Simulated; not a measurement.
Saddle point of CH₄FNO₂, closed shell (CH₃NO₂ ([NH][C]([OH])[OH]) + HF → CH₃NO₂ ([NH2][C]([O])[OH]) + HF; bonds formed: H1–F7, N5–H6; bonds broken: H1–O2, H6–F7), PBE0-D4/def2-TZVP structure:

H1  (0.157, 0.951, -1.132)
O2  (-0.608, 0.248, -1.050)
C3  (-0.377, -0.366, 0.068)
O4  (-1.227, -1.321, 0.399)
N5  (0.629, -0.053, 0.806)
H6  (1.222, 0.874, 0.214)
F7  (1.344, 1.618, -0.673)
H8  (-1.897, -1.384, -0.294)
H9  (0.757, -0.566, 1.663)
(Å)

Energies are electronic, without zero-point energy. Barriers and step energies count from the start structure reached by relaxing down the imaginary mode; all methods use the PBE0-D4 structures, on which another method's saddle can fall below an end. Basis: def2-TZVPP, with def2-QZVPP for the basis limit; cores frozen in the correlated methods. B3LYP uses VWN-RPA correlation. Extrapolation: Hartree–Fock as exp(−7.88 √X), correlation as X^−2.97.

```json
{"method": "SPW92", "barrier (eV)": "-0.131", "step energy (eV)": "-0.473"}
{"method": "PBE-D4", "barrier (eV)": "?", "step energy (eV)": "-0.599"}
{"method": "BLYP-D4", "barrier (eV)": "?", "step energy (eV)": "-0.644"}
{"method": "r2SCAN-D4", "barrier (eV)": "0.025", "step energy (eV)": "-0.636"}
{"method": "B97M-V", "barrier (eV)": "?", "step energy (eV)": "-0.687"}
{"method": "PBE0-D4", "barrier (eV)": "0.056", "step energy (eV)": "-0.647"}
{"method": "B3LYP-D4", "barrier (eV)": "0.085", "step energy (eV)": "-0.677"}
{"method": "r2SCAN0-D4", "barrier (eV)": "0.070", "step energy (eV)": "-0.668"}
{"method": "BHLYP-D4", "barrier (eV)": "0.146", "step energy (eV)": "-0.735"}
{"method": "CAM-B3LYP-D4", "barrier (eV)": "0.070", "step energy (eV)": "-0.674"}
{"method": "wB97X-V", "barrier (eV)": "0.091", "step energy (eV)": "-0.687"}
{"method": "wB97M-V", "barrier (eV)": "0.109", "step energy (eV)": "-0.666"}
{"method": "B2PLYP", "barrier (eV)": "0.100", "step energy (eV)": "-0.691"}
{"method": "PBE-QIDH", "barrier (eV)": "0.093", "step energy (eV)": "-0.681"}
{"method": "RPA on PBE", "barrier (eV)": "0.129", "step energy (eV)": "-0.642"}
{"method": "HF", "barrier (eV)": "0.301", "step energy (eV)": "-0.886"}
{"method": "MP2", "barrier (eV)": "0.111", "step energy (eV)": "-0.674"}
{"method": "CCSD", "barrier (eV)": "0.171", "step energy (eV)": "-0.692"}
{"method": "CCSD(T)", "barrier (eV)": "0.139", "step energy (eV)": "-0.657"}
```

(1) Fill in the withheld barriers. (Judge from chemistry; the value comes from the calculation.)

T1 diagnostic: at most 0.014.

Answers

(1) By the calculation: B97M-V 0.126; PBE-D4 0.002; BLYP-D4 0.052 eV. Each is the energy of the saddle less that of the start structure, by the same method.

For comparison, the barrier by CCSD(T) at an estimated basis limit (MP2 extrapolated from triple and quadruple zeta, plus CCSD(T) − MP2 in triple zeta) is 0.134 eV.

Labels in which every atom is bracketed show which atoms are joined, not bond orders.

For scale, one of the runs: CCSD(T)/def2-TZVPP, 211 basis functions (an equivalent command: `dft run in.yaml --threads 4`). Hardware: 4 CPU threads, shared host. Wall time 73 s; peak host memory 3.4 GiB.
